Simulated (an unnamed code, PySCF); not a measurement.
Complex: H2O (SMILES O) (first 3 atoms) with CH5N (SMILES CN); geometry from B3LYP-D3(BJ)/def2-TZVP.
(charge 0, multiplicity 1):
```json
[
 {"atom": "O", "x (Å)": "0.0363", "y (Å)": "0.4871", "z (Å)": "0.4608"},
 {"atom": "H", "x (Å)": "-0.3013", "y (Å)": "0.5275", "z (Å)": "1.3802"},
 {"atom": "H", "x (Å)": "-0.5208", "y (Å)": "-0.1525", "z (Å)": "0.0081"},
 {"atom": "C", "x (Å)": "0.3512", "y (Å)": "-0.3833", "z (Å)": "3.8232"},
 {"atom": "N", "x (Å)": "-0.5836", "y (Å)": "0.6038", "z (Å)": "3.2717"},
 {"atom": "H", "x (Å)": "1.3349", "y (Å)": "-0.2235", "z (Å)": "3.3823"},
 {"atom": "H", "x (Å)": "0.0244", "y (Å)": "-1.3830", "z (Å)": "3.5359"},
 {"atom": "H", "x (Å)": "0.4481", "y (Å)": "-0.3528", "z (Å)": "4.9143"},
 {"atom": "H", "x (Å)": "-0.3037", "y (Å)": "1.5452", "z (Å)": "3.5220"},
 {"atom": "H", "x (Å)": "-1.5180", "y (Å)": "0.4652", "z (Å)": "3.6374"}
]
```

Monomers are frozen at their geometry in the pair; levels with a basis set take the counterpoise correction.

Correlated levels freeze the cores. CBS: X⁻³ extrapolation of the correlation energy, Hartree–Fock from the larger set.

Programs: unnamed code; PySCF for the dispersion terms. Values without a source in brackets are computed.

The comparison value is -30.0 kJ/mol (MP2/CBS(aug-cc-pVDZ, aug-cc-pVTZ) + ΔCCSD(T)/aug-cc-pVDZ). It is a level with limits of its own, not the exact answer.

Problem. Order these levels by how close they come to the comparison value for the interaction energy, closest first: SVWN5/def2-TZVPPD, r2SCAN/def2-TZVPPD, r2SCAN-D4/def2-TZVPPD, MP2/aug-cc-pVTZ, B2PLYP-D4/def2-TZVPPD. Give each level's value less the comparison value.

Solution. MP2/aug-cc-pVTZ (-0.1 kJ/mol), B2PLYP-D4/def2-TZVPPD (-0.8 kJ/mol), r2SCAN/def2-TZVPPD (-1.9 kJ/mol), r2SCAN-D4/def2-TZVPPD (-2.9 kJ/mol), SVWN5/def2-TZVPPD (-17.6 kJ/mol)
